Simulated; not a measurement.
Reaction: SiH4 (silane, SMILES [SiH4]) → SiH4 (parent SMILES [SiH4], triplet)
Each species at its own B3LYP-D3(BJ)/def2-TZVP minimum.

Quantity: adiabatic triplet-singlet gap (electronic), in kcal/mol. Open shells are spin-unrestricted; no spin-orbit coupling. CBS(X,Y): correlation extrapolated as X^-3, Hartree-Fock from the larger set (Q,5: extrapolated as (X+1)exp(-9√X)). A bracket is a step between two methods taken in the basis named. The functionals are non-relativistic, so their misses hold any scalar relativity. '+ core + X2C': CCSD(T) terms for core correlation (cc-pwCVTZ, 1s frozen past Ne) and scalar relativity (cc-pVTZ-DK). The UHF reference of H4Si (parent SMILES [SiH4], triplet) is spin-contaminated (<S^2> up to 0.04 over the pure value in the sets run). The spin of H4Si (parent SMILES [SiH4], triplet) was assumed, and the state is the lowest solution found at its geometry. That geometry is a square pyramid with Si at the apex, a local minimum that lies above separated SiH3 + H, so the gap is not to the lowest point of the triplet surface.

CCSD(T)/CBS(cc-pV(Q+d)Z,cc-pV(5+d)Z) + [CCSDT(Q) - CCSD(T)]/cc-pV(T+d)Z + [CCSDTQ - CCSDT(Q)]/cc-pV(D+d)Z + core + X2C gives 107.4 kcal/mol.

### Question
What does PBE/def2-TZVPD give here, and how do the other levels compare?

### Answer
PBE gives 93.6 kcal/mol, 13.8 kcal/mol below it. Differences of the others: B3LYP/def2-TZVPD -5.6; PBE0/def2-TZVPD -8.8; CCSD(T)/CBS(cc-pV(Q+d)Z,cc-pV(5+d)Z) + core + X2C 0.5 kcal/mol.
